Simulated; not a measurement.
in.yaml

```yaml
crystal:
  periodic: [false, false, false]
  atoms:
    - {symbol: B, position_ang: [0.000000, 0.000000, 1.119000]}
    - {symbol: Al, position_ang: [0.000000, 0.000000, -0.910400]}
    - {symbol: O, position_ang: [0.000000, 0.000000, -2.509300]}
    - {symbol: H, position_ang: [0.000000, 0.000000, 2.300700]}
basis:
  gaussian: {orbitals: cc-pVDZ}
total_charge: 1
magnetization: {spin_polarized: true, initial_magnetization: 2}
hamiltonian: {xc: {name: B3LYP}}
```

```sh
$ dft run in.yaml --threads 1 --pin off --events-out ev --progress --plain --max-ram 2393MiB
```

Q: Roughly how long does this take on 1 thread of AMD EPYC 9R45, shared host, and how much host memory?

A: 2.4 s wall and 0.17 GiB.

```
486 factors; integrals over basis functions are off by at most 8.6e-4 eV
mean field evaluation 1: about -9294.2885 eV, gradient 7.7e1 eV
mean field evaluation 2: about -9006.7968 eV, gradient 1.6e2 eV
mean field evaluation 4: about -9167.3932 eV, gradient 1.2e2 eV
mean field evaluation 8: about -9323.4928 eV, gradient 8.2e0 eV
mean field evaluation 16: about -9324.0134 eV, gradient 7.4e-3 eV
mean field evaluation 32: about -9322.9035 eV, gradient 2.3e0 eV
mean field evaluation 64: about -9323.4305 eV, gradient 5.0e0 eV
mean field -9324.01341447 eV, -342.6511729385 hartree, gradient 5.1e-6 eV, S^2 2.005234; 5 other end points of the search recorded, 0 dependent functions left out
reference -9324.01363023 eV, -342.6511808677 hartree; 14, 12 occupied and 37, 39 virtual orbitals, 486 factors
Total energy: -9324.01363023 eV, -342.6511808677 hartree
```
